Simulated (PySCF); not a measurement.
Compound: C8H11N.
SMILES with atom numbers: `[CH3:1][N:2]([CH3:3])[c:4]1[cH:5][cH:6][cH:7][cH:8][cH:9]1` (hydrogens: H10, H11, H12 on C1; H13, H14, H15 on C3; H16 on C5; H17 on C6; H18 on C7; H19 on C8; H20 on C9)

The same species was optimised twice, with GFN2-xTB and with PBE0-D3(BJ)/def2-SVP (PySCF), and the same property calculations (PySCF, gas phase) were run on both structures.

```json
{"coordinate": "C4–C5 (Å)", "GFN2-xTB": "1.402", "PBE0-D3(BJ)/def2-SVP": "1.412", "change": "+0.010"}
{"coordinate": "C4–C9 (Å)", "GFN2-xTB": "1.402", "PBE0-D3(BJ)/def2-SVP": "1.413", "change": "+0.011"}
{"coordinate": "C7–C8 (Å)", "GFN2-xTB": "1.384", "PBE0-D3(BJ)/def2-SVP": "1.394", "change": "+0.010"}
{"coordinate": "C5–C6 (Å)", "GFN2-xTB": "1.381", "PBE0-D3(BJ)/def2-SVP": "1.391", "change": "+0.010"}
{"coordinate": "C6–C7 (Å)", "GFN2-xTB": "1.384", "PBE0-D3(BJ)/def2-SVP": "1.394", "change": "+0.010"}
{"coordinate": "C8–C9 (Å)", "GFN2-xTB": "1.381", "PBE0-D3(BJ)/def2-SVP": "1.391", "change": "+0.010"}
{"coordinate": "N2–C3 (Å)", "GFN2-xTB": "1.444", "PBE0-D3(BJ)/def2-SVP": "1.437", "change": "-0.007"}
{"coordinate": "C1–N2 (Å)", "GFN2-xTB": "1.444", "PBE0-D3(BJ)/def2-SVP": "1.437", "change": "-0.007"}
{"coordinate": "N2–C4 (Å)", "GFN2-xTB": "1.381", "PBE0-D3(BJ)/def2-SVP": "1.380", "change": "-0.001"}
{"coordinate": "C1–N2–C3 (°)", "GFN2-xTB": "116.7", "PBE0-D3(BJ)/def2-SVP": "119.0", "change": "+2.3"}
{"coordinate": "C3–N2–C4 (°)", "GFN2-xTB": "119.1", "PBE0-D3(BJ)/def2-SVP": "119.5", "change": "+0.4"}
{"coordinate": "C1–N2–C4 (°)", "GFN2-xTB": "119.2", "PBE0-D3(BJ)/def2-SVP": "119.6", "change": "+0.4"}
{"coordinate": "C7–C8–C9 (°)", "GFN2-xTB": "121.0", "PBE0-D3(BJ)/def2-SVP": "121.2", "change": "+0.2"}
{"coordinate": "C6–C7–C8 (°)", "GFN2-xTB": "118.6", "PBE0-D3(BJ)/def2-SVP": "118.4", "change": "-0.2"}
{"coordinate": "C5–C6–C7 (°)", "GFN2-xTB": "121.0", "PBE0-D3(BJ)/def2-SVP": "121.2", "change": "+0.2"}
{"coordinate": "C4–C9–C8 (°)", "GFN2-xTB": "121.1", "PBE0-D3(BJ)/def2-SVP": "120.9", "change": "-0.2"}
{"coordinate": "C4–C5–C6 (°)", "GFN2-xTB": "121.1", "PBE0-D3(BJ)/def2-SVP": "121.0", "change": "-0.1"}
{"coordinate": "C1–N2–C4–C5 (°)", "GFN2-xTB": "14", "PBE0-D3(BJ)/def2-SVP": "8", "change": "-6"}
```

Rotational constants: A = 3550, B = 1238, C = 931.0 MHz (GFN2-xTB) against A = 3501, B = 1231, C = 922.3 MHz (PBE0-D3(BJ)/def2-SVP). Point groups within 0.08 Å: Cs and Cs.

On the GFN2-xTB structure: HOMO (eV) -5.53 [PBE0/pcSseg-1]; LUMO (eV) 0.13 [PBE0/pcSseg-1]; dipole (D) 2.07 [PBE0/pcSseg-1]; GIAO shielding of C1/C3 (mean) (ppm) 144.4 [PBE0/pcSseg-1]; GIAO shielding of N2 (ppm) 201.1 [PBE0/pcSseg-1]; GIAO shielding of C4 (ppm) 33.9 [PBE0/pcSseg-1]; GIAO shielding of C5/C9 (mean) (ppm) 72.1 [PBE0/pcSseg-1]; GIAO shielding of C6/C8 (mean) (ppm) 52.1 [PBE0/pcSseg-1]; GIAO shielding of C7 (ppm) 65.9 [PBE0/pcSseg-1].

Q: What do these properties become on the PBE0-D3(BJ)/def2-SVP structure?

A: 
| property | level | on GFN2-xTB | on PBE0-D3(BJ)/def2-SVP | change |
| --- | --- | --- | --- | --- |
| HOMO (eV) | PBE0/pcSseg-1 | -5.53 | -5.50 | +0.03 |
| LUMO (eV) | PBE0/pcSseg-1 | 0.13 | 0.08 | -0.05 |
| dipole (D) | PBE0/pcSseg-1 | 2.07 | 2.15 | +0.08 |
| energy, GFN2-xTB geometry as zero (kcal/mol) | PBE0/pcSseg-1 | 0.0 | -0.3 | -0.3 |
| GIAO shielding of C1/C3 (mean) (ppm) | PBE0/pcSseg-1 | 144.4 | 143.7 | -0.7 |
| GIAO shielding of N2 (ppm) | PBE0/pcSseg-1 | 201.1 | 200.8 | -0.3 |
| GIAO shielding of C4 (ppm) | PBE0/pcSseg-1 | 33.9 | 32.9 | -1.0 |
| GIAO shielding of C5/C9 (mean) (ppm) | PBE0/pcSseg-1 | 72.1 | 70.2 | -1.9 |
| GIAO shielding of C6/C8 (mean) (ppm) | PBE0/pcSseg-1 | 52.1 | 49.7 | -2.4 |
| GIAO shielding of C7 (ppm) | PBE0/pcSseg-1 | 65.9 | 63.9 | -2.0 |

The heavy atoms differ by 0.026 Å rms after alignment. Among bonds between heavy atoms C4–C5, C4–C9, C5–C6, C6–C7, C7–C8 and C8–C9 change most and about equally (+0.010 to +0.011 Å). Changes are differences of the printed values. Neither structure is proved a minimum here.

Shape of the structure used: `[CH3:1][N:2]([CH3:3])[c:4]1[cH:5][cH:6][cH:7][cH:8][cH:9]1`: C1–N2–C4–C5 8°.

Wall-clock times with 20 atoms in the input: PBE0/pcSseg-1 NMR shielding (2 runs), 32 to 37 s each; PBE0-D3(BJ)/def2-SVP geometry optimisation, 99 s. They ran on one thread (processor not recorded). Each time covers all that its run computed.
